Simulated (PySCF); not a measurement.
Gas-phase reaction: 2 Si2H6 + C4H8 (1-butene) → 2 vinylsilane + 2 SiH4

Computed with PySCF and rigid-rotor harmonic-oscillator thermochemistry at 1 bar. † marks an energy on the PBE0/def2-TZVP geometry and frequencies; other levels use their own. All species are closed-shell singlets.

M06-2X/def2-TZVP† gives ΔH°(298 K) = 99 kJ.

What do PBE/def2-SVP, PBE0/def2-QZVP†, PBE0/def2-TZVP give?

PBE/def2-SVP: 138 kJ; PBE0/def2-QZVP†: 128 kJ; PBE0/def2-TZVP: 129 kJ. For scale, ΔH°(298 K) is 99 kJ at this level, 94 kJ at ωB97M-V/def2-TZVP†, and runs from 57 to 166 kJ over the 18 levels computed.
